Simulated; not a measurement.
This script makes vertical energies of changing the electron count of C3H8S, SMILES CCSC with the DFT code, driven from Python.

The script, `c3h8s.py`:
```python
# -*- coding: utf-8 -*-
"""Vertical ionisation energy of C3H8S."""

from dataclasses import dataclass

import dft as az
from rdkit import Chem
from rdkit.Chem import AllChem


@dataclass
class Options:
    basis: str = "def2-SVP"
    functional: str = "HF"


settings = Options()


def energy(molecule, charge=0, unpaired=0):
    calc = (
        molecule.calculation()
        .basis(gaussian=settings.basis)
        .functional(settings.functional)
    )
    if charge:
        calc = calc.charge(charge)
    if unpaired:
        calc = calc.spin("collinear", total=unpaired)
    return calc.run(threads=1).report["free_energy_ev"]


def main():
    # start geometry from RDKit
    rd = Chem.AddHs(Chem.MolFromSmiles("CCSC"))
    AllChem.EmbedMolecule(rd, randomSeed=579)
    AllChem.UFFOptimizeMolecule(rd)
    geometry = az.Crystal.molecule()
    for atom, xyz in zip(rd.GetAtoms(), rd.GetConformer().GetPositions()):
        geometry = geometry.atom(atom.GetSymbol(), xyz.round(5).tolist())

    # delta-SCF style differences, no relaxation
    parent = energy(geometry, 0, 0)
    cation = energy(geometry, 1, 1)
    print(f"E(N)   = {parent:.5f} eV")
    print(f"E(N-1) = {cation:.5f} eV  (1 unpaired)")
    print(f"vertical ionisation energy {cation - parent:.3f} eV")


if __name__ == "__main__":
    main()
```

What does it cost to change the electron count at this fixed geometry?

At this unrelaxed geometry removing an electron costs 7.62 eV.

What the script printed:

Output of `python c3h8s.py`:
```text
E(N)   = -14029.44516 eV
E(N-1) = -14021.82471 eV  (1 unpaired)
vertical ionisation energy 7.620 eV
```

Total energies depend on the basis set; only differences at equal settings carry meaning. The geometry is a force-field or estimated start, not a minimum of this method, and the basis set is short of its limit. All parts are taken at fixed geometry, without zero-point energy. At an unrelaxed start these energies can be a whole eV from those at the minimum, and a small affinity can change sign. Hartree-Fock leaves correlation out, so bond, atomisation and ionisation energies come out well too low. It ran for 2.7 s on 1 thread of Arm Neoverse V2, with other jobs on the host, peak memory 0.33 GiB.
